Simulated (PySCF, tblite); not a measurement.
# C3H7NO: deprotonation, part 2 of 4

tblite 0.8.0 and PySCF 2.14.0. Atoms count from 0. The steps go on from the part before.

## 12. Harmonic vibrations (C₃H₆NO−, C/N=C(/C)[O-], multiplicity 1): PBE0-D3(BJ)/ma-def2-SVP

The job: settings as JSON, then the geometry in Å.

```
{"job": {"xc": "PBE0", "basis": "ma-def2-SVP", "d3": "d3bj", "grid": 2, "kind": "hessian"}, "charge": -1, "multiplicity": 1}
C      1.832731     0.089993     0.198453
N      0.511428    -0.450240     0.056504
C     -0.465539     0.436325     0.041062
C     -1.859883    -0.169156    -0.127547
O     -0.405945     1.694118     0.140451
H      1.846038     1.194281     0.301323
H      2.349988    -0.337544     1.083949
H      2.474400    -0.172583    -0.670313
H     -2.507788     0.160977     0.702269
H     -1.824328    -1.268298    -0.158546
H     -2.314137     0.210857    -1.058972
```

Output:

```text
coarse grid: 9128 points
cycle   1  E = -247.2802600388  dE =  4.608e-01  |g| = 8.393e-01  |ddm| = 3.565e+00
cycle   2  E = -245.8657820527  dE =  1.414e+00  |g| = 2.324e+00  |ddm| = 3.334e+02
cycle   3  E = -247.3945149182  dE = -1.529e+00  |g| = 4.586e-01  |ddm| = 3.331e+02
cycle   4  E = -247.4369593014  dE = -4.244e-02  |g| = 1.929e-01  |ddm| = 8.886e-01
cycle   5  E = -247.4445214574  dE = -7.562e-03  |g| = 6.766e-02  |ddm| = 4.721e-01
cycle   6  E = -247.4455477049  dE = -1.026e-03  |g| = 1.355e-02  |ddm| = 1.084e-01
cycle   7  E = -247.4455908191  dE = -4.311e-05  |g| = 2.241e-03  |ddm| = 5.203e-02
cycle   8  E = -247.4455919374  dE = -1.118e-06  |g| = 1.022e-03  |ddm| = 1.566e-02
final grid: 88056 points
cycle   9  E = -247.4830183976  dE = -6.390e-06  |g| = 1.087e-02  |ddm| = 5.627e-02
cycle  10  E = -247.4829465737  dE =  7.182e-05  |g| = 2.156e-02  |ddm| = 4.880e-02
cycle  11  E = -247.4830425682  dE = -9.599e-05  |g| = 2.435e-03  |ddm| = 3.958e-02
cycle  12  E = -247.4830439881  dE = -1.420e-06  |g| = 2.549e-04  |ddm| = 3.897e-03
cycle  13  E = -247.4830439983  dE = -1.021e-08  |g| = 1.161e-04  |ddm| = 4.609e-04
cycle  14  E = -247.4830440016  dE = -3.247e-09  |g| = 2.278e-05  |ddm| = 2.294e-04
cycle  15  E = -247.4830440017  dE = -1.241e-10  |g| = 6.551e-06  |ddm| = 7.199e-05
cycle  16  E = -247.4830440017  dE = -9.038e-12  |g| = 1.525e-06  |ddm| = 2.079e-05
converged SCF energy = -247.4830440017

mode    cm-1
  1    -128.2
  2     125.1
  3     244.4
  4     303.8
  5     434.2
  6     638.2
  7     644.1
  8     890.3
  9     976.4
 10    1029.7
 11    1111.4
 12    1115.0
 13    1151.1
 14    1317.4
 15    1373.6
 16    1417.2
 17    1438.5
 18    1445.8
 19    1461.2
 20    1468.2
 21    1674.7
 22    2940.1
 23    2978.1
 24    3028.4
 25    3029.2
 26    3111.4
 27    3148.5
ZPE 231.024  H(298)-E 249.034  G(298)-E 155.080 kJ/mol  S 315.12 J/(mol K)
```

Run time: 2.7 min. Hardware: 1 thread of Arm Neoverse V1, shared host; peak memory 1.7 GiB.

Zero-point energy 231.02 kJ/mol (xTB gave 224.71). The log holds an imaginary mode, so this geometry is no minimum and the value is not that of one.

## 13. Single point (C3H6NO−, C/N=C(/C)[O-], multiplicity 1): wB97X-D3(BJ)/ma-def2-TZVP

Geometry: PBE0-D3(BJ)/ma-def2-SVP.

The job, as its differences from that of step 12:

```diff
@@ -1,2 +1,2 @@
-{"job": {"xc": "PBE0", "basis": "ma-def2-SVP", "d3": "d3bj", "grid": 2, "kind": "hessian"}, "charge": -1, "multiplicity": 1}
+{"job": {"kind": "sp", "xc": "wB97X", "basis": "ma-def2-TZVP", "d3": "d3bj", "grid": 2}, "charge": -1, "multiplicity": 1}
 C      1.832731     0.089993     0.198453
```

Output:

```text
coarse grid: 9128 points
cycle   1  E = -247.9610026928  dE =  5.923e-01  |g| = 8.982e-01  |ddm| = 2.343e+00
cycle   2  E = -247.8938020523  dE =  6.720e-02  |g| = 1.167e+00  |ddm| = 4.465e+00
cycle   3  E = -248.1293400885  dE = -2.355e-01  |g| = 1.238e-01  |ddm| = 3.563e+00
cycle   4  E = -248.1317901136  dE = -2.450e-03  |g| = 6.479e-02  |ddm| = 1.474e-01
cycle   5  E = -248.1326559748  dE = -8.659e-04  |g| = 1.118e-02  |ddm| = 1.299e-01
cycle   6  E = -248.1326952182  dE = -3.924e-05  |g| = 3.821e-03  |ddm| = 5.100e-02
cycle   7  E = -248.1327018422  dE = -6.624e-06  |g| = 1.039e-03  |ddm| = 2.893e-02
final grid: 88056 points
cycle   8  E = -248.1220570005  dE = -3.734e-05  |g| = 4.224e-03  |ddm| = 3.729e-02
cycle   9  E = -248.1220561440  dE =  8.564e-07  |g| = 4.998e-03  |ddm| = 6.733e-03
cycle  10  E = -248.1220603621  dE = -4.218e-06  |g| = 5.885e-04  |ddm| = 4.308e-03
cycle  11  E = -248.1220604440  dE = -8.189e-08  |g| = 2.795e-04  |ddm| = 1.412e-03
cycle  12  E = -248.1220604668  dE = -2.275e-08  |g| = 6.893e-05  |ddm| = 1.082e-03
cycle  13  E = -248.1220604695  dE = -2.747e-09  |g| = 4.042e-05  |ddm| = 5.045e-04
converged SCF energy = -248.1220604695
```

Wall time 8.7 s (1 thread of Arm Neoverse V1, shared host); peak memory 0.66 GiB.

## 14. Optimising the geometry with GFN2-xTB

This step treats C3H6NO−, `C=C([O-])NC`.

The job: settings as JSON, then the geometry in Å.

```
{"job": {"kind": "relax", "xc": "GFN2-xTB", "basis": "xTB"}, "charge": -1, "multiplicity": 1}
C      1.906400     0.084200     0.218400
N      0.524200    -0.364700     0.060200
C     -0.514200     0.464900     0.033300
C     -1.883000    -0.173500    -0.151000
O     -0.420600     1.679100     0.114300
H      1.850000     1.184300     0.274500
H      2.359300    -0.294600     1.129900
H      2.520600    -0.189700    -0.635800
H      0.371100    -1.373400     0.014200
H     -1.849700    -1.289000    -0.146500
H     -2.345000     0.168200    -1.069700
```

Output:

```text
step      E/eV     max force
  0    -451.37097    6.655
  1    -451.80008    2.055
  2    -451.87989    0.897
  3    -451.92214    0.848
  4    -451.99163    0.971
  5    -452.09069    1.364
  6    -452.17621    2.304
  7    -452.25228    0.768
  8    -452.30261    0.726
  9    -452.34176    0.648
 10    -452.37049    0.576
 11    -452.39202    0.386
 12    -452.40660    0.468
 13    -452.41758    0.379
 14    -452.42725    0.278
 15    -452.43257    0.180
 16    -452.43530    0.172
 17    -452.43830    0.145
 18    -452.44110    0.148
 19    -452.44283    0.116
 20    -452.44383    0.086
 21    -452.44473    0.082
 22    -452.44554    0.081
 23    -452.44621    0.079
 24    -452.44675    0.061
 25    -452.44725    0.064
 26    -452.44780    0.073
 27    -452.44838    0.068
 28    -452.44887    0.067
 29    -452.44923    0.072
 30    -452.44950    0.058
 31    -452.44973    0.045
 32    -452.44996    0.034
 33    -452.45013    0.035
 34    -452.45023    0.024
 35    -452.45028    0.025
 36    -452.45034    0.022
 37    -452.45043    0.035
 38    -452.45057    0.049
 39    -452.45074    0.045
 40    -452.45092    0.049
 41    -452.45111    0.052
 42    -452.45136    0.049
 43    -452.45170    0.061
 44    -452.45203    0.057
 45    -452.45224    0.040
 46    -452.45234    0.025
 47    -452.45240    0.021
 48    -452.45247    0.024
 49    -452.45256    0.027
 50    -452.45266    0.033
 51    -452.45278    0.031
 52    -452.45289    0.025
 53    -452.45295    0.015
 54    -452.45297    0.013
 55    -452.45299    0.011
 56    -452.45300    0.009
```

Step by step: (not every step is listed)

```tsv
step	energy from step 0 (eV)	largest force (eV/Å)
0	0.0000	6.6552
1	-0.4291	2.0554
2	-0.5089	0.8968
3	-0.5512	0.8484
4	-0.6207	0.9711
5	-0.7197	1.3637
6	-0.8052	2.3040
7	-0.8813	0.7685
8	-0.9316	0.7260
12	-1.0356	0.4681
16	-1.0643	0.1719
20	-1.0729	0.0857
24	-1.0758	0.0609
28	-1.0779	0.0675
32	-1.0790	0.0340
36	-1.0794	0.0220
40	-1.0799	0.0491
44	-1.0811	0.0568
48	-1.0815	0.0236
51	-1.0818	0.0311
52	-1.0819	0.0248
53	-1.0820	0.0147
54	-1.0820	0.0130
55	-1.0820	0.0115
56	-1.0820	0.0095
```

Distances of close pairs at the start and the end, largest changes first:

```tsv
bond	before (Å)	after (Å)	change (Å)
C2–C3	1.522	1.357	-0.165
N1–C2	1.329	1.471	+0.142
C2–O4	1.220	1.259	+0.038
C3–H9	1.116	1.083	-0.033
C0–N1	1.462	1.436	-0.026
C0–H7	1.087	1.106	+0.019
C0–H6	1.086	1.099	+0.013
C0–H5	1.103	1.094	-0.009
```

The final coordinates are the input of the step that follows.

## 15. Vibrational analysis with GFN2-xTB

The job: settings as JSON, then the geometry in Å.

```
{"job": {"kind": "ir", "xc": "GFN2-xTB", "basis": "xTB"}, "charge": -1, "multiplicity": 1}
C      1.853440     0.081711     0.271032
N      0.524595    -0.431815     0.449220
C     -0.552776     0.434355    -0.054784
C     -1.674597    -0.222206    -0.444520
O     -0.324941     1.672152    -0.049641
H      1.754750     1.169998     0.317199
H      2.517212    -0.261413     1.077532
H      2.322890    -0.186111    -0.694354
H      0.414246    -1.379617     0.106606
H     -1.757207    -1.300523    -0.394043
H     -2.558501     0.319351    -0.742390
```

Output:

```text
mode    cm-1     km/mol
  1     105.5      1.59
  2     190.1      1.64
  3     275.5     14.51
  4     438.9     14.02
  5     471.1     55.58
  6     528.6     25.05
  7     619.4      4.58
  8     656.3     15.25
  9     716.8    131.68
 10     824.6     72.36
 11    1014.3     21.95
 12    1085.5      4.39
 13    1120.6     11.07
 14    1144.6     89.92
 15    1246.1    215.12
 16    1347.7     41.89
 17    1379.6     20.81
 18    1456.7     73.47
 19    1480.9      4.98
 20    1508.3     19.14
 21    1726.9    514.77
 22    2755.5    212.90
 23    2862.4    197.05
 24    2952.1     24.40
 25    2998.2    175.71
 26    3064.9    170.51
 27    3363.2     50.52
ZPE 223.310  H(298)-E 241.335  G(298)-E 148.068 kJ/mol  S 312.82 J/(mol K)
```

Which atoms move in the most intense modes:

```tsv
cm⁻¹	km/mol	atoms
717	131.7	C2 28 %, H8 24 %, N1 20 %
1145	89.9	N1 48 %, C0 36 %
1246	215.1	C2 39 %, O4 17 %, H10 17 %, C3 16 %
1727	514.8	C2 65 %, C3 19 %, O4 12 %
2756	212.9	H7 87 %
2862	197.1	H6 88 %
2998	175.7	H9 93 %
3065	170.5	H10 92 %
```

## 16. Relaxing the molecule at PBE0-D3(BJ)/ma-def2-SVP

This step treats C₃H₆NO−, `C=C([O-])NC`.

The job, as its differences from that of step 15:

```diff
@@ -1,2 +1,2 @@
-{"job": {"kind": "ir", "xc": "GFN2-xTB", "basis": "xTB"}, "charge": -1, "multiplicity": 1}
+{"job": {"xc": "PBE0", "basis": "ma-def2-SVP", "d3": "d3bj", "grid": 1, "kind": "geom"}, "charge": -1, "multiplicity": 1}
 C      1.853440     0.081711     0.271032
```

Output:

```text
step   0  E = -247.45829088  max force = 0.028058
step   1  E = -247.46047758  max force = 0.005553
step   2  E = -247.46055824  max force = 0.001162
step   3  E = -247.46058263  max force = 0.001042
step   4  E = -247.46059028  max force = 0.000404
optimisation converged
```

It took 19 s on 1 thread of Arm Neoverse V1, shared host; peak memory 0.47 GiB.

Step by step:

```tsv
step	energy from step 0 (eV)	largest force component (eV/Å)
0	0.0000	1.4428
1	-0.0595	0.2855
2	-0.0617	0.0598
3	-0.0624	0.0536
4	-0.0626	0.0208
```

Distances of close pairs at the start and the end, largest changes first:

```tsv
bond	before (Å)	after (Å)	change (Å)
C2–C3	1.357	1.395	+0.038
N1–C2	1.471	1.446	-0.026
C3–H10	1.079	1.092	+0.013
C3–H9	1.083	1.095	+0.013
C0–H7	1.106	1.116	+0.009
C0–H5	1.094	1.100	+0.006
C0–H6	1.099	1.105	+0.006
C0–N1	1.436	1.433	-0.003
```

The next job starts from the end point, and lists it.

```tsv
at the end point	value
point group (found at 0.08 Å tolerance)	C1
rotational constants (GHz, main isotopes)	9.902, 4.214, 3.083
```

## 17. Harmonic vibrations (C3H6NO−, C=C([O-])NC, multiplicity 1): PBE0-D3(BJ)/ma-def2-SVP

The job: settings as JSON, then the geometry in Å.

```
{"job": {"xc": "PBE0", "basis": "ma-def2-SVP", "d3": "d3bj", "grid": 2, "kind": "hessian"}, "charge": -1, "multiplicity": 1}
C      1.849500     0.117893     0.317942
N      0.506041    -0.348225     0.496479
C     -0.545753     0.425575    -0.124406
C     -1.676242    -0.292796    -0.514745
O     -0.333693     1.659396    -0.231669
H      1.832319     1.213038     0.421664
H      2.525551    -0.305110     1.083355
H      2.286854    -0.105332    -0.683902
H      0.390602    -1.338535     0.312324
H     -1.761217    -1.370085    -0.336524
H     -2.544644     0.243609    -0.901856
```

Output:

```text
coarse grid: 9128 points
cycle   1  E = -247.2473429946  dE =  5.449e-01  |g| = 8.528e-01  |ddm| = 3.737e+00
cycle   2  E = -244.9411026615  dE =  2.306e+00  |g| = 2.581e+00  |ddm| = 1.372e+02
cycle   3  E = -247.3580051688  dE = -2.417e+00  |g| = 4.976e-01  |ddm| = 1.371e+02
cycle   4  E = -247.4157125662  dE = -5.771e-02  |g| = 1.655e-01  |ddm| = 8.848e-01
cycle   5  E = -247.4230538587  dE = -7.341e-03  |g| = 5.428e-02  |ddm| = 5.435e-01
cycle   6  E = -247.4237020730  dE = -6.482e-04  |g| = 2.378e-02  |ddm| = 1.171e-01
cycle   7  E = -247.4238354211  dE = -1.333e-04  |g| = 4.418e-03  |ddm| = 3.575e-02
cycle   8  E = -247.4238390377  dE = -3.617e-06  |g| = 1.627e-03  |ddm| = 8.389e-03
final grid: 88056 points
cycle   9  E = -247.4605611932  dE = -1.374e-05  |g| = 9.112e-03  |ddm| = 5.862e-02
cycle  10  E = -247.4605234583  dE =  3.773e-05  |g| = 1.631e-02  |ddm| = 4.699e-02
cycle  11  E = -247.4605785030  dE = -5.504e-05  |g| = 1.968e-03  |ddm| = 3.717e-02
cycle  12  E = -247.4605794055  dE = -9.025e-07  |g| = 1.191e-04  |ddm| = 4.436e-03
cycle  13  E = -247.4605794079  dE = -2.459e-09  |g| = 8.585e-05  |ddm| = 9.899e-04
cycle  14  E = -247.4605794097  dE = -1.716e-09  |g| = 2.002e-05  |ddm| = 3.234e-04
cycle  15  E = -247.4605794098  dE = -1.154e-10  |g| = 3.990e-06  |ddm| = 1.669e-04
cycle  16  E = -247.4605794098  dE = -5.059e-12  |g| = 1.846e-06  |ddm| = 6.085e-05
converged SCF energy = -247.4605794098

mode    cm-1
  1     121.6
  2     145.9
  3     293.3
  4     401.3
  5     455.4
  6     515.1
  7     613.2
  8     717.5
  9     761.9
 10     830.0
 11    1008.9
 12    1113.4
 13    1142.9
 14    1191.3
 15    1265.5
 16    1383.2
 17    1431.7
 18    1442.9
 19    1465.7
 20    1491.9
 21    1682.0
 22    2911.7
 23    3036.5
 24    3140.6
 25    3143.9
 26    3252.7
 27    3622.1
ZPE 230.772  H(298)-E 248.872  G(298)-E 155.264 kJ/mol  S 313.96 J/(mol K)
```

Run time: 2.7 min. Hardware: 1 thread of Arm Neoverse V1, shared host; peak memory 1.7 GiB.

Zero-point energy 230.77 kJ/mol (xTB gave 223.31).

## 18. Single point (C₃H₆NO−, C=C([O-])NC, multiplicity 1): wB97X-D3(BJ)/ma-def2-TZVP

Geometry: PBE0-D3(BJ)/ma-def2-SVP.

The job, as its differences from that of step 17:

```diff
@@ -1,2 +1,2 @@
-{"job": {"xc": "PBE0", "basis": "ma-def2-SVP", "d3": "d3bj", "grid": 2, "kind": "hessian"}, "charge": -1, "multiplicity": 1}
+{"job": {"kind": "sp", "xc": "wB97X", "basis": "ma-def2-TZVP", "d3": "d3bj", "grid": 2}, "charge": -1, "multiplicity": 1}
 C      1.849500     0.117893     0.317942
```

Output:

```text
coarse grid: 9128 points
cycle   1  E = -247.9325751068  dE =  6.820e-01  |g| = 8.933e-01  |ddm| = 2.377e+00
cycle   2  E = -247.8300584084  dE =  1.025e-01  |g| = 1.230e+00  |ddm| = 4.589e+00
cycle   3  E = -248.1038738891  dE = -2.738e-01  |g| = 1.218e-01  |ddm| = 3.650e+00
cycle   4  E = -248.1069151095  dE = -3.041e-03  |g| = 4.761e-02  |ddm| = 1.821e-01
cycle   5  E = -248.1075349836  dE = -6.199e-04  |g| = 7.271e-03  |ddm| = 1.314e-01
cycle   6  E = -248.1075805042  dE = -4.552e-05  |g| = 3.278e-03  |ddm| = 4.998e-02
cycle   7  E = -248.1075899749  dE = -9.471e-06  |g| = 1.486e-03  |ddm| = 2.064e-02
final grid: 88056 points
cycle   8  E = -248.0966752283  dE = -3.837e-05  |g| = 4.845e-03  |ddm| = 4.580e-02
cycle   9  E = -248.0966742789  dE =  9.494e-07  |g| = 5.667e-03  |ddm| = 1.124e-02
cycle  10  E = -248.0966797413  dE = -5.462e-06  |g| = 5.887e-04  |ddm| = 5.430e-03
cycle  11  E = -248.0966798533  dE = -1.120e-07  |g| = 2.641e-04  |ddm| = 4.530e-03
cycle  12  E = -248.0966798891  dE = -3.577e-08  |g| = 7.229e-05  |ddm| = 3.680e-03
cycle  13  E = -248.0966798974  dE = -8.312e-09  |g| = 4.672e-05  |ddm| = 3.006e-03
converged SCF energy = -248.0966798974
```

It took 8.8 s on 1 thread of Arm Neoverse V1, shared host; peak memory 0.66 GiB.

## 19. Single point (C₃H₆NO radical): wB97X-D3(BJ)/ma-def2-TZVP

Geometry: PBE0-D3(BJ)/ma-def2-SVP, that of another charge or spin state.

The job, as its differences from that of step 18:

```diff
@@ -1,2 +1,2 @@
-{"job": {"kind": "sp", "xc": "wB97X", "basis": "ma-def2-TZVP", "d3": "d3bj", "grid": 2}, "charge": -1, "multiplicity": 1}
+{"job": {"kind": "sp", "xc": "wB97X", "basis": "ma-def2-TZVP", "d3": "d3bj", "grid": 2}, "charge": 0, "multiplicity": 2}
 C      1.849500     0.117893     0.317942
```

Output:

```text
final grid: 88056 points
cycle   1  E = -248.0164257362  dE = -3.586e-02  |g| = 1.924e-01  |ddm| = 6.098e-01
cycle   2  E = -248.0267460055  dE = -1.032e-02  |g| = 1.231e-01  |ddm| = 2.331e-01
cycle   3  E = -248.0338542350  dE = -7.108e-03  |g| = 1.728e-02  |ddm| = 1.056e-01
cycle   4  E = -248.0340689510  dE = -2.147e-04  |g| = 8.550e-03  |ddm| = 2.019e-02
cycle   5  E = -248.0341833918  dE = -1.144e-04  |g| = 3.309e-03  |ddm| = 2.124e-02
cycle   6  E = -248.0341968495  dE = -1.346e-05  |g| = 2.190e-03  |ddm| = 5.173e-03
cycle   7  E = -248.0342024654  dE = -5.616e-06  |g| = 8.315e-04  |ddm| = 4.085e-03
cycle   8  E = -248.0342042588  dE = -1.793e-06  |g| = 5.809e-04  |ddm| = 2.056e-03
cycle   9  E = -248.0342057915  dE = -1.533e-06  |g| = 2.962e-04  |ddm| = 2.565e-03
cycle  10  E = -248.0342063826  dE = -5.910e-07  |g| = 1.100e-04  |ddm| = 1.973e-03
cycle  11  E = -248.0342064443  dE = -6.178e-08  |g| = 5.741e-05  |ddm| = 6.035e-04
cycle  12  E = -248.0342064548  dE = -1.045e-08  |g| = 2.533e-05  |ddm| = 2.353e-04
cycle  13  E = -248.0342064568  dE = -2.056e-09  |g| = 1.147e-05  |ddm| = 8.885e-05
converged SCF energy = -248.0342064568
```

Run time: 19 s. Hardware: 1 thread of Arm Neoverse V1, shared host; peak memory 0.8 GiB.

## 20. Geometry optimisation with GFN2-xTB

This step treats C₃H₆NO−, `[CH2-]NC(C)=O`.

The job: settings as JSON, then the geometry in Å.

```
{"job": {"kind": "relax", "xc": "GFN2-xTB", "basis": "xTB"}, "charge": -1, "multiplicity": 1}
C      1.906400     0.084200     0.218400
N      0.524200    -0.364700     0.060200
C     -0.514200     0.464900     0.033300
C     -1.883000    -0.173500    -0.151000
O     -0.420600     1.679100     0.114300
H      2.347900    -0.302100     1.132100
H      2.509600    -0.192900    -0.651800
H      0.373500    -1.357600     0.020500
H     -2.519700     0.125700     0.696000
H     -1.849700    -1.289000    -0.146500
H     -2.345000     0.168200    -1.069700
```

Output:

```text
step      E/eV     max force
  0    -450.82265    2.066
  1    -450.94141    1.428
  2    -451.00207    0.889
  3    -451.02290    0.392
  4    -451.03314    0.293
  5    -451.04020    0.237
  6    -451.04525    0.248
  7    -451.05240    0.325
  8    -451.05860    0.305
  9    -451.06512    0.192
 10    -451.07056    0.245
 11    -451.07434    0.173
 12    -451.07650    0.166
 13    -451.07800    0.135
 14    -451.07926    0.116
 15    -451.08040    0.120
 16    -451.08152    0.119
 17    -451.08259    0.092
 18    -451.08337    0.067
 19    -451.08374    0.038
 20    -451.08388    0.032
 21    -451.08397    0.024
 22    -451.08409    0.038
 23    -451.08419    0.032
 24    -451.08425    0.016
 25    -451.08428    0.013
 26    -451.08429    0.012
 27    -451.08431    0.013
 28    -451.08432    0.011
 29    -451.08434    0.011
 30    -451.08436    0.014
 31    -451.08441    0.026
 32    -451.08452    0.039
 33    -451.08494    0.081
 34    -451.06793    0.689
 35    -451.08540    0.092
 36    -451.08599    0.108
 37    -451.08352    0.120
 38    -451.09002    0.265
 39    -451.08251    0.202
 40    -451.07756    0.535
 41    -451.08351    0.105
 42    -451.08332    0.131
 43    -451.08370    0.078
 44    -451.08391    0.042
 45    -451.08399    0.029
 46    -451.08402    0.020
 47    -451.08404    0.013
 48    -451.08027    0.708
 49    -451.08402    0.035
 50    -451.08408    0.025
 51    -451.08416    0.063
 52    -451.07737    0.563
 53    -451.08424    0.077
 54    -451.08431    0.079
 55    -451.08376    0.137
 56    -451.07567    0.947
 57    -451.08416    0.051
 58    -451.08434    0.061
 59    -451.07428    1.441
 60    -451.08461    0.151
 61    -451.08485    0.239
 62    -451.07370    1.687
 63    -451.08501    0.333
 64    -451.08506    0.418
 65    -451.08499    0.436
 66    -451.08649    0.355
 67    -451.08330    0.659
 68    -451.08966    0.289
 69    -451.09178    0.335
 70    -451.06888    1.136
 71    -451.09543    0.344
 72    -451.09823    0.367
 73    -451.09216    1.147
 74    -451.10905    0.456
 75    -451.11550    0.499
 76    -451.13011    1.156
 77    -451.15103    0.601
 78    -451.17662    0.363
 79    -451.23102    0.735
 80    -451.25994    1.118
 81    -451.32841    0.450
 82    -451.35753    0.811
 83    -451.38413    0.324
 84    -451.40511    0.549
 85    -451.41633    0.496
 86    -451.42731    0.309
 87    -451.42622    0.426
 88    -451.43371    0.161
 89    -451.43517    0.116
 90    -451.43727    0.085
 91    -451.43785    0.070
 92    -451.43874    0.090
 93    -451.43926    0.098
 94    -451.43996    0.089
 95    -451.44069    0.065
 96    -451.44137    0.057
 97    -451.44183    0.070
 98    -451.44220    0.072
 99    -451.44262    0.067
100    -451.44317    0.055
101    -451.44371    0.059
102    -451.44409    0.047
103    -451.44432    0.043
104    -451.44454    0.037
105    -451.44482    0.061
106    -451.44508    0.051
107    -451.44522    0.024
108    -451.44527    0.019
109    -451.44531    0.020
110    -451.44536    0.029
111    -451.44542    0.024
112    -451.44547    0.014
113    -451.44549    0.011
114    -451.44550    0.010
115    -451.44552    0.013
116    -451.44554    0.013
117    -451.44556    0.012
118    -451.44558    0.012
119    -451.44560    0.016
120    -451.44564    0.022
121    -451.44573    0.033
122    -451.44591    0.048
123    -451.44621    0.062
124    -451.44666    0.076
125    -451.44742    0.101
126    -451.44866    0.139
127    -451.44963    0.180
128    -451.45174    0.152
129    -451.45339    0.133
130    -451.45402    0.134
131    -451.45514    0.144
132    -451.45570    0.073
133    -451.45648    0.062
134    -451.45802    0.105
135    -451.45865    0.071
136    -451.45936    0.074
137    -451.46004    0.125
138    -451.46063    0.072
139    -451.46110    0.049
140    -451.46139    0.061
141    -451.46164    0.042
142    -451.46191    0.031
143    -451.46206    0.046
144    -451.46213    0.045
145    -451.46220    0.030
146    -451.46225    0.015
147    -451.46227    0.012
148    -451.46229    0.012
149    -451.46230    0.008
```

Relaxation path: (not every step is listed) (the energy doesn't fall at every step)

```tsv
step	energy from step 0 (eV)	largest force (eV/Å)
0	0.0000	2.0661
1	-0.1188	1.4280
2	-0.1794	0.8890
3	-0.2002	0.3921
4	-0.2105	0.2925
5	-0.2176	0.2365
6	-0.2226	0.2479
7	-0.2297	0.3250
8	-0.2360	0.3055
21	-0.2613	0.0239
34	-0.2453	0.6893
47	-0.2614	0.0129
60	-0.2620	0.1511
73	-0.2695	1.1468
86	-0.6047	0.3085
99	-0.6200	0.0670
112	-0.6228	0.0145
125	-0.6248	0.1012
138	-0.6380	0.0716
144	-0.6395	0.0453
145	-0.6395	0.0297
146	-0.6396	0.0154
147	-0.6396	0.0122
148	-0.6396	0.0124
149	-0.6397	0.0081
```

Close pairs (by a distance rule), those that changed most:

```tsv
bond	before (Å)	after (Å)	change (Å)
C2–O4	1.220	1.251	+0.031
C0–H5	1.086	1.116	+0.030
C2–C3	1.522	1.545	+0.024
C3–H9	1.116	1.093	-0.023
C0–N1	1.462	1.439	-0.023
N1–H7	1.005	1.013	+0.008
C3–H8	1.101	1.093	-0.008
C0–H6	1.094	1.101	+0.006
```

The end geometry stands in the next job.

[end of part 2 of 4]
